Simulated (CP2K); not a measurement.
# SiO2 (SMILES O=[Si]=O): PM3

What is the energy change on altering one bond length of SiO2 at PM3? 

The calculation is run with CP2K 2026.2.

9 further runs of the same task are left out: 7 that didn't finish, 2 set aside as unsound or not needed.

## Step 1: Starting point

SiO2 has 3 atoms, charge 0, and is taken as a singlet. As SMILES, `O=[Si]=O`. The coordinates come from a PBE0-D4/def2-TZVP relaxation.

Bond lengths: O1–Si2 1.506 Å, Si2–O3 1.506 Å. Angles: O1–Si2–O3 180.0°.

## Step 2: The energy at PM3

calc.inp reads:

```
&GLOBAL
   PROJECT calc
   RUN_TYPE ENERGY
   PRINT_LEVEL MEDIUM
&END

&FORCE_EVAL
   METHOD QUICKSTEP
   &DFT
      &QS
         METHOD PM3
         EPS_DEFAULT 1.0E-10
         &SE
            &COULOMB
               CUTOFF [angstrom] 50
               RC_RANGE [angstrom] 0
            &END
            &EXCHANGE
               CUTOFF [angstrom] 50
               RC_RANGE [angstrom] 0
            &END
         &END
      &END
      &POISSON
         PERIODIC NONE
         POISSON_SOLVER ANALYTIC
      &END
      # SCF settings
      &SCF
         SCF_GUESS ATOMIC
         EPS_SCF 1.0E-06
         MAX_SCF 40
         &OT
            MINIMIZER DIIS
            PRECONDITIONER FULL_ALL
         &END
         &OUTER_SCF
            EPS_SCF 1.0E-06
            MAX_SCF 10
         &END
      &END
      &PRINT
         &MOMENTS
            PERIODIC F
            REFERENCE COM
            MAX_MOMENT 1
         &END
         &MO_CUBES
            NLUMO 3
            NHOMO -1
            WRITE_CUBE F
         &END
         &HIRSHFELD OFF
         &END
      &END
   &END
   &SUBSYS
      # vacuum box
      &CELL
         ABC 13.4 14.5 13
         PERIODIC NONE
      &END
      &COORD
         O      0.697730     1.229600     0.518760
         Si    -0.000010     0.000000     0.000000
         O     -0.697730    -1.229610    -0.518760
      &END
      &TOPOLOGY
         &CENTER_COORDINATES
         &END
      &END
   &END
&END
```

Command:

```sh
$ OMP_NUM_THREADS=1 cp2k.psmp calc.inp > calc.out
```

Output:

```text
CP2K| version string:                                       CP2K version 2026.2
 CP2K| Input file name                                                  calc.inp

 GLOBAL| Basis set file name                                           BASIS_SET
 GLOBAL| Potential file name                                           POTENTIAL
 GLOBAL| Coordinate file name                                      __STD_INPUT__
 GLOBAL| Method name                                                        CP2K
 GLOBAL| Project name                                                       calc
 GLOBAL| Run type                                                         ENERGY
 GLOBAL| FFT library                                                       FFTW3
 GLOBAL| Diagonalization library                                       ScaLAPACK
 GLOBAL| Global print level                                               MEDIUM
 GLOBAL| Total number of message passing processes                             1
 GLOBAL| Number of threads for this process                                    1
 GLOBAL| CPU model name                                                  UNKNOWN

 CELL| Volume [angstrom^3]:                                          2525.900000
 CELL| Vector a [angstrom]:      13.400     0.000     0.000   |a| =    13.400000
 CELL| Vector b [angstrom]:       0.000    14.500     0.000   |b| =    14.500000
 CELL| Vector c [angstrom]:       0.000     0.000    13.000   |c| =    13.000000
 CELL| Angle (b,c), alpha [degree]:                                    90.000000
 CELL| Angle (a,c), beta  [degree]:                                    90.000000
 CELL| Angle (a,b), gamma [degree]:                                    90.000000
 CELL| Numerically orthorhombic:                                             YES
 CELL| Periodicity                                                          NONE

 GENERATE|  Preliminary Number of Bonds generated:                             0
 GENERATE|  Achieved consistency in connectivity generation.

                                   2008 - 2015

 SEMIEMPIRICAL|                             Coulomb Integral cutoff/taper values
 SEMIEMPIRICAL| Cutoff [a.u.]                                             94.486
 SEMIEMPIRICAL| Taper  [a.u.]                                             94.486
 SEMIEMPIRICAL| Range  [a.u.]                                              0.000

 SEMIEMPIRICAL|                            Exchange Integral cutoff/taper values
 SEMIEMPIRICAL| Cutoff [a.u.]                                             94.486
 SEMIEMPIRICAL| Taper  [a.u.]                                             94.486
 SEMIEMPIRICAL| Range  [a.u.]                                              0.000

 ATOMIC KIND INFORMATION

  1. Atomic kind: O                                     Number of atoms:       2

     Orbital Basis Set                                             Oxygen_STO-6G

       Number of orbital shell sets:                                           2
       Number of orbital shells:                                               2
       Number of primitive Cartesian functions:                               12
       Number of Cartesian basis functions:                                    4
       Number of spherical basis functions:                                    4
       Norm type:                                                              2

     AE Potential information for                                         Oxygen
       Gaussian exponent of the core charge distribution:               3.753049
       Electronic configuration (s p d ...):                       2   4   0   0

  2. Atomic kind: Si                                    Number of atoms:       1

     Orbital Basis Set                                            Silicon_STO-6G

       Number of orbital shell sets:                                           2
       Number of orbital shells:                                               2
       Number of primitive Cartesian functions:                               12
       Number of Cartesian basis functions:                                    4
       Number of spherical basis functions:                                    4
       Norm type:                                                              2

     AE Potential information for                                        Silicon
       Gaussian exponent of the core charge distribution:               1.623245
       Electronic configuration (s p d ...):                       2   2   0   0

 MOLECULE KIND INFORMATION

 All atoms are their own molecule, skipping detailed information

 TOTAL NUMBERS AND MAXIMUM NUMBERS

  Total number of            - Atomic kinds:                                   2
                             - Atoms:                                          3
                             - Shell sets:                                     6
                             - Shells:                                         6
                             - Primitive Cartesian functions:                 36
                             - Cartesian basis functions:                     12
                             - Spherical basis functions:                     12

  Maximum angular momentum of the orbital basis functions:                     1

 MODULE QUICKSTEP: ATOMIC COORDINATES IN ANGSTROM

   Atom Kind Element         X             Y             Z       Z(eff)     Mass
      1    1 O     8      7.397730      8.479605      7.018760   6.0000  15.9994
      2    2 Si   14      6.699990      7.250005      6.500000   4.0000  28.0855
      3    1 O     8      6.002270      6.020395      5.981240   6.0000  15.9994

 SCF PARAMETERS         Density guess:                                    ATOMIC
                        --------------------------------------------------------
                        max_scf:                                              40
                        max_scf_history:                                       0
                        max_diis:                                              4
                        --------------------------------------------------------
                        eps_scf:                                        1.00E-06
                        eps_scf_history:                                0.00E+00
                        eps_diis:                                       0.00E+00
                        eps_eigval:                                     1.00E-05
                        --------------------------------------------------------
                        level_shift [a.u.]:                             0.000000
                        --------------------------------------------------------
                        Outer loop SCF in use
                        No variables optimised in outer loop
                        eps_scf                                         1.00E-06
                        max_scf                                               10
                        No outer loop optimization
                        step_size                                       5.00E-01

 PW_GRID| Information for grid number                                          1
 PW_GRID| Cutoff [a.u.]                                                      1.0
 PW_GRID| spherical cutoff:                                                   NO
 PW_GRID|   Bounds   1             -6       5                Points:          12
 PW_GRID|   Bounds   2             -7       7                Points:          15
 PW_GRID|   Bounds   3             -6       5                Points:          12
 PW_GRID| Volume element (a.u.^3)   7.891         Volume (a.u.^3)     17045.6183
 PW_GRID| Grid span                                                    FULLSPACE

 POISSON| Solver                                                        ANALYTIC
 POISSON| Periodicity                                                       NONE

 Extrapolation method: initial_guess

 Number of electrons:                                                         16
 Number of occupied orbitals:                                                  8
 Number of molecular orbitals:                                                 8

 Number of orbital functions:                                                 12
 Number of independent orbital functions:                                     12

 SCF WAVEFUNCTION OPTIMIZATION

  ----------------------------------- OT ---------------------------------------
  Minimizer      : DIIS                : direct inversion
                                         in the iterative subspace
                                         using   7 DIIS vectors
                                         safer DIIS on
  Preconditioner : FULL_ALL            : diagonalization, state selective
  Precond_solver : DEFAULT
  stepsize       :    0.15000000                  energy_gap     :    0.08000000
  eps_taylor     :   0.10000E-15                  max_taylor     :             4
  ----------------------------------- OT ---------------------------------------

  Step     Update method      Time    Convergence         Total energy    Change
  ------------------------------------------------------------------------------
     1 OT DIIS     0.15E+00    0.0     0.35615806       -22.2396399151 -2.22E+01
     2 OT DIIS     0.15E+00    0.0     0.20286084       -23.6753302437 -1.44E+00
     3 OT DIIS     0.15E+00    0.0     0.20475457       -23.9153206758 -2.40E-01
     4 OT DIIS     0.15E+00    0.0     0.14870057       -24.0358600730 -1.21E-01
     5 OT DIIS     0.15E+00    0.0     0.12916423       -24.0830868736 -4.72E-02
     6 OT DIIS     0.15E+00    0.0     0.11082227       -24.1748291486 -9.17E-02
     7 OT DIIS     0.15E+00    0.0     0.11764552       -24.2152567693 -4.04E-02
     8 OT DIIS     0.15E+00    0.0     0.06318690       -24.2358313568 -2.06E-02
     9 OT DIIS     0.15E+00    0.0     0.02143447       -24.2552856004 -1.95E-02
    10 OT DIIS     0.15E+00    0.0     0.00957612       -24.2600634675 -4.78E-03
    11 OT DIIS     0.15E+00    0.0     0.00515351       -24.2607692190 -7.06E-04
    12 OT DIIS     0.15E+00    0.0     0.00565184       -24.2609791848 -2.10E-04
    13 OT DIIS     0.15E+00    0.0     0.00223572       -24.2611976448 -2.18E-04
    14 OT DIIS     0.15E+00    0.0     0.00161867       -24.2612757953 -7.82E-05
    15 OT DIIS     0.15E+00    0.0     0.00131404       -24.2613153345 -3.95E-05
    16 OT DIIS     0.15E+00    0.0     0.00089954       -24.2613573566 -4.20E-05
    17 OT DIIS     0.15E+00    0.0     0.00063864       -24.2613718905 -1.45E-05
    18 OT DIIS     0.15E+00    0.0     0.00051614       -24.2613792618 -7.37E-06
    19 OT DIIS     0.15E+00    0.0     0.00045340       -24.2613831303 -3.87E-06
    20 OT DIIS     0.15E+00    0.0     0.00032582       -24.2613863559 -3.23E-06
    21 OT DIIS     0.15E+00    0.0     0.00024121       -24.2613880672 -1.71E-06
    22 OT DIIS     0.15E+00    0.0     0.00017480       -24.2613890590 -9.92E-07
    23 OT DIIS     0.15E+00    0.0     0.00012033       -24.2613895848 -5.26E-07
    24 OT DIIS     0.15E+00    0.0     0.00008710       -24.2613898662 -2.81E-07
    25 OT DIIS     0.15E+00    0.0     0.00007178       -24.2613899992 -1.33E-07
    26 OT DIIS     0.15E+00    0.0     0.00005589       -24.2613900728 -7.36E-08
    27 OT DIIS     0.15E+00    0.0     0.00004931       -24.2613900955 -2.27E-08
    28 OT DIIS     0.15E+00    0.0     0.00003483       -24.2613901171 -2.16E-08
    29 OT DIIS     0.15E+00    0.0     0.00002909       -24.2613901312 -1.41E-08
    30 OT DIIS     0.15E+00    0.0     0.00002558       -24.2613901438 -1.26E-08
    31 OT DIIS     0.15E+00    0.0     0.00001840       -24.2613901542 -1.04E-08
    32 OT DIIS     0.15E+00    0.0     0.00001484       -24.2613901610 -6.75E-09
    33 OT DIIS     0.15E+00    0.0     0.00001252       -24.2613901658 -4.81E-09
    34 OT DIIS     0.15E+00    0.0     0.00001006       -24.2613901691 -3.32E-09
    35 OT DIIS     0.15E+00    0.0     0.00000942       -24.2613901706 -1.53E-09
    36 OT DIIS     0.15E+00    0.0     0.00000716       -24.2613901717 -1.05E-09
    37 OT DIIS     0.15E+00    0.0     0.00000520       -24.2613901723 -6.68E-10
    38 OT DIIS     0.15E+00    0.0     0.00000389       -24.2613901728 -4.25E-10
    39 OT DIIS     0.15E+00    0.0     0.00000287       -24.2613901730 -1.99E-10
    40 OT DIIS     0.15E+00    0.0     0.00000217       -24.2613901731 -1.37E-10

  Leaving inner SCF loop after reaching    40 steps.

  Core-core repulsion energy [eV]:                            465.90649753245197
  Core Hamiltonian energy [eV]:                             -1109.19409181238848
  Two-electron integral energy [eV]:                          -33.79681322730232
  Electronic energy [eV]:                                   -1126.09249842603958

  Total energy [eV]:                                         -660.18600089358767

  Atomic reference energy [eV]:                               656.33830684563998
  Heat of formation [kcal/mol]:                               -88.72993966526785

  outer SCF iter =    1 RMS gradient =   0.22E-05 energy =        -24.2613901731

  ----------------------------------- OT ---------------------------------------
  Minimizer      : DIIS                : direct inversion
                                         in the iterative subspace
                                         using   7 DIIS vectors
                                         safer DIIS on
  Preconditioner : FULL_ALL            : diagonalization, state selective
  Precond_solver : DEFAULT
  stepsize       :    0.15000000                  energy_gap     :    0.08000000
  eps_taylor     :   0.10000E-15                  max_taylor     :             4
  ----------------------------------- OT ---------------------------------------

  Step     Update method      Time    Convergence         Total energy    Change
  ------------------------------------------------------------------------------
     1 OT DIIS     0.15E+00    0.0     0.00000235       -24.2613901732 -6.68E-11
     2 OT DIIS     0.15E+00    0.0     0.00000163       -24.2613901732 -6.66E-11
     3 OT DIIS     0.15E+00    0.0     0.00000067       -24.2613901733 -6.23E-11

  *** SCF run converged in     3 steps ***

  Core-core repulsion energy [eV]:                            465.90649753245197
  Core Hamiltonian energy [eV]:                             -1109.19400705350677
  Two-electron integral energy [eV]:                          -33.79698275571810
  Electronic energy [eV]:                                   -1126.09249843136581

  Total energy [eV]:                                         -660.18600089891379

  Atomic reference energy [eV]:                               656.33830684563998
  Heat of formation [kcal/mol]:                               -88.72993978809005

  outer SCF iter =    2 RMS gradient =   0.67E-06 energy =        -24.2613901733
  outer SCF loop converged in   2 iterations or   43 steps

 POPULATION ANALYSIS

  # Atom   Element   Kind        Atomic population                    Net charge
       1      O         1                 6.565436                     -0.565436
       3      O         1                 6.565435                     -0.565435
       2      Si        2                 2.869129                      1.130871
 # Total charge                          16.000000                      0.000000

 SE_DIPOLE| Dipole type                                             non-periodic
 SE_DIPOLE| Moment [a.u.]           0.00002189      -0.00000874      -0.00000094
 SE_DIPOLE| Moment [Debye]          0.00005564      -0.00002221      -0.00000238
 SE_DIPOLE| Derivative [a.u.]       0.00000000       0.00000000       0.00000000

 *** WARNING in qs_scf_post_se.F:140 :: Printing of MO cube files not ***
 *** implemented for Semi-Empirical method.                           ***

 ENERGY| Total FORCE_EVAL ( QS ) energy [hartree]            -24.261390173283999

 MEMORY| Estimated peak process memory [MiB]                                 139

 -------------------------------------------------------------------------------
 ----                             MULTIGRID INFO                            ----
 -------------------------------------------------------------------------------
 total grid count     :           600              cutoff [a.u.]            1.00

 -------------------------------------------------------------------------------
 -                                                                             -
 -                                T I M I N G                                  -
 -                                                                             -
 -------------------------------------------------------------------------------
 SUBROUTINE                       CALLS  ASD         SELF TIME        TOTAL TIME
                                MAXIMUM       AVERAGE  MAXIMUM  AVERAGE  MAXIMUM
 CP2K                                 1  1.0    0.003    0.003    0.320    0.320
 qs_energies                          1  2.0    0.000    0.000    0.314    0.314
 scf_env_do_scf                       1  3.0    0.000    0.000    0.312    0.312
 scf_env_do_scf_inner_loop           43  4.0    0.003    0.003    0.303    0.303
 qs_scf_new_mos                      43  5.0    0.000    0.000    0.277    0.277
 qs_scf_loop_do_ot                   43  6.0    0.000    0.000    0.276    0.276
 ot_scf_mini                         43  7.0    0.000    0.000    0.264    0.264
 dbcsr_multiply_generic             937 10.3    0.015    0.015    0.242    0.242
 ot_mini                             43  8.0    0.000    0.000    0.185    0.185
 qs_ot_get_derivative                43  9.0    0.000    0.000    0.144    0.144
 qs_ot_get_derivative_diag           39 10.0    0.000    0.000    0.106    0.106
 make_m2s                          1874 11.3    0.007    0.007    0.100    0.100
 multiply_cannon                    937 11.3    0.043    0.043    0.068    0.068
 qs_ot_get_p                         45  7.9    0.000    0.000    0.057    0.057
 make_images                       1874 12.3    0.020    0.020    0.053    0.053
 -------------------------------------------------------------------------------

 -------------------------------------------------------------------------------
```

It took 0.56 s on 1 thread of Arm Neoverse V1, shared host.

(Continued in part 2 of 2.)
